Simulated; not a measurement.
How the bulk modulus B0 of chalcopyrite CuInS2 moves with the method

No measured value is used here.

Q: Put these levels in order of the bulk modulus B0 that they give for chalcopyrite CuInS2, smallest first: LDA, PBE, PBE-D3(BJ), r²SCAN+rVV10.

A: PBE (64.7 GPa), PBE-D3(BJ) (72.6 GPa), r²SCAN+rVV10 (77.1 GPa), LDA (83.8 GPa)

Unless a cell is named, each level is at its own relaxed cell (LDA 20.11, PBE 21.84, PBE-D3(BJ) 21.02, r²SCAN+rVV10 20.94 Å³/atom).

PBE: the gap of the solid is closed in this run. Each level is taken at its own relaxed cell. Cutoffs differ between the levels. The program's density-functional and Hartree–Fock values are scalar-relativistic unless marked +SOC, with PAW data made under PBE.
